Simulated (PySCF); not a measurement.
# One shape, several levels: CClF3 (SMILES FC(F)(F)Cl)

Aim: a comparison of 6 runs (HF/3-21G, BHLYP/def2-SVPD, CAM-B3LYP/def2-SVPD, r2SCAN/def2-SVPD, wB97X/def2-SVPD, SCS-MP2/def2-SVPD) of CClF3. Input form: a Python script.

The results are computed with PySCF 2.14.0.

3 further runs of the same task are left out: 3 set aside as unsound or not needed. Runs told in other sessions of the task aren't counted.

## Step 1: The molecule

CClF3: 5 atoms, total charge 0, spin state singlet. SMILES: `FC(F)(F)Cl`. The C2–Cl5 distance was set to 3.160 Å, away from the relaxed value. At this shape a bond of the SMILES string is far longer than usual.

Bond lengths: F1–C2 1.322 Å, C2–F3 1.322 Å, C2–F4 1.322 Å. Angles: F1–C2–F3 108.7°, F1–C2–F4 108.7°, F3–C2–F4 108.7°.

## Step 2: A single-point energy at HF/3-21G (run 1)

File calc.py:

```python
from pyscf import gto, scf

mol = gto.M(
    atom='''
F       -0.009092      -1.217498       1.953359
C       -0.224992      -1.319098       0.653359
F       -1.472392      -1.711198       0.460159
F        0.588908      -2.235598       0.158759
Cl       0.276300       1.463300      -0.758000
''',
    max_memory=1860,
    charge=0,
    verbose=3,
    basis='3-21g',
)

mf = scf.RHF(mol)
mf.conv_tol = 1e-10
mf.kernel()
if not mf.converged:
    mf = mf.newton().run(mf.mo_coeff, mf.mo_occ)

etot = mf.e_tot
print('E(%s) = %.9f' % ('HF', etot))
```

Started as:

```bash
$ OMP_NUM_THREADS=1 python calc.py
```

What it wrote:

```text
converged SCF energy = -791.487753240502
E(HF) = -791.487753241
```

Run time: 0.72 s. Hardware: 1 thread of Arm Neoverse V1, shared host; peak memory 0.1 GiB.

## Step 3: The energy at BHLYP/def2-SVPD (run 2)

File job.py:

```python
from pyscf import gto, dft

mol = gto.Mole()
mol.atom = '''
F       -0.009092      -1.217498       1.953359
C       -0.224992      -1.319098       0.653359
F       -1.472392      -1.711198       0.460159
F        0.588908      -2.235598       0.158759
Cl       0.276300       1.463300      -0.758000
'''
mol.charge = 0
mol.max_memory = 1860
mol.basis = 'def2-svpd'
mol.verbose = 3
mol.spin = 0
mol.build()

mf = dft.RKS(mol)
mf.xc = 'bhandhlyp'
mf.grids.level = 5
mf.conv_tol = 1e-10
mf.kernel()
if not mf.converged:
    mf = mf.newton().run(mf.mo_coeff, mf.mo_occ)

e_final = mf.e_tot
print('E(%s) = %.9f' % ('BHLYP', e_final))
```

Started as:

```bash
$ OMP_NUM_THREADS=1 python job.py
```

What it wrote:

```text
converged SCF energy = -797.15927806311
E(BHLYP) = -797.159278063
```

Run time: 26 s. Hardware: 1 thread of Arm Neoverse V1, shared host; peak memory 0.63 GiB.

## Step 4: A single-point energy at CAM-B3LYP/def2-SVPD (run 3)

File mol.xyz:

```xyz
5

F     -0.009092    -1.217498     1.953359
C     -0.224992    -1.319098     0.653359
F     -1.472392    -1.711198     0.460159
F      0.588908    -2.235598     0.158759
Cl     0.276300     1.463300    -0.758000
```

File calc.py:

```python
from pyscf import gto, dft

mol = gto.M(
    atom='mol.xyz',
    basis='def2-svpd',
    verbose=4,
    max_memory=1860,
)

myscf = dft.RKS(mol)
myscf.xc = 'cam-b3lyp'
myscf.grids.level = 5
myscf.conv_tol = 1e-10
myscf.kernel()
if not myscf.converged:
    myscf = myscf.newton().run(myscf.mo_coeff, myscf.mo_occ)

e_final = myscf.e_tot
print('Final energy', e_final)
```

Started as:

```bash
$ OMP_NUM_THREADS=1 python calc.py
```

What it wrote:

```text
PySCF version 2.14.0

[... 54 lines left out ...]
WARN: HOMO -0.191010164215556 == LUMO -0.191009591698118
[... 26 lines left out ...]
converged SCF energy = -797.239625898802
Final energy -797.2396258988017
```

Run time: 39 s. Hardware: 1 thread of Arm Neoverse V1, shared host; peak memory 0.63 GiB.

Runs 4 to 5 aren't shown in full; the table further down has their settings and results.

## Step 5: A single-point energy at SCS-MP2/def2-SVPD (run 6)

File input.py:

```python
from pyscf import gto, scf, mp

mol = gto.Mole()
mol.atom = '''
F     -0.017181    -2.300738     3.691314
C     -0.425173    -2.492734     1.234670
F     -2.782418    -3.233696     0.869574
F      1.112875    -4.224668     0.300011
Cl     0.522131     2.765236    -1.432412
'''
mol.verbose = 3
mol.unit = 'bohr'
mol.spin = 0
mol.max_memory = 1860
mol.basis = 'def2-svpd'
mol.build()

calc0 = scf.RHF(mol)
calc0.conv_tol = 1e-10
calc0.kernel()
if not calc0.converged:
    calc0 = calc0.newton().run(calc0.mo_coeff, calc0.mo_occ)

pt = mp.MP2(calc0, frozen=9).run()
energy = calc0.e_tot + 1.2 * pt.e_corr_os + pt.e_corr_ss / 3
print('E = %.10f Eh' % energy)
```

Started as:

```bash
$ OMP_NUM_THREADS=1 python input.py
```

What it wrote:

```text
converged SCF energy = -795.099055876511
E(RMP2) = -796.006835315628  E_corr = -0.907779439116845
E(SCS-RMP2) = -795.975416446071  E_corr = -0.876360569559417
E = -795.9754164461 Eh
```

It took 4.2 s on 1 thread of Arm Neoverse V1, shared host; peak memory 0.38 GiB.

## Step 6: All runs side by side

```
run                level  integration grid  frozen core orbitals  energy (Eh)  dipole moment (D) of the reference  HOMO energy (eV)  LUMO energy (eV)  wall time
  1             HF/3-21G                 –                     –  -791.487753                                4.08            -10.81             -3.52     0.72 s
  2      BHLYP/def2-SVPD                 5                     –  -797.159278                                3.33            -10.02             -5.76       26 s
  3  CAM-B3LYP/def2-SVPD                 5                     –  -797.239626                                3.42            -10.11             -5.53       39 s
  4     r2SCAN/def2-SVPD                 5                     –  -797.154574                                3.60             -7.51             -7.03       64 s
  5      wB97X/def2-SVPD                 5                     –  -797.225549                                3.83            -11.05             -4.59       38 s
  6    SCS-MP2/def2-SVPD                 –                     9  -795.975416                                4.14            -11.01             -3.50      4.2 s
```

## Step 7: Summary of results

| quantity | value |
| --- | --- |
| run 6: total energy | -795.97542 Eh |
| run 6: dipole moment (Hartree–Fock density) | 4.14 D |
| run 6: HOMO energy (Hartree–Fock orbitals) | -11.01 eV |
| run 6: LUMO energy (Hartree–Fock orbitals) | -3.50 eV |
| run 6: HOMO–LUMO gap (Hartree–Fock orbitals) | 7.52 eV |
| run 6: correlation energy (9 core orbitals frozen) | -876.4 mEh |

**Reading.** Over runs 1, 2, 3, 4, 5 the dipole moment (its size) runs from 3.33 D (BHLYP/def2-SVPD) to 4.08 D (HF/3-21G). The two ends differ in method and basis. Over runs 1, 2, 3, 4, 5 the HOMO–LUMO gap runs from 0.47 eV (r2SCAN/def2-SVPD) to 7.29 eV (HF/3-21G). Totals of different functionals can't be ranked against each other. In all runs a closed-shell determinant meets a far-stretched bond; if it breaks into open shells, such a determinant describes it badly, and no broken-symmetry solution was shown. All runs together took 2.9 min, the longest 64 s.
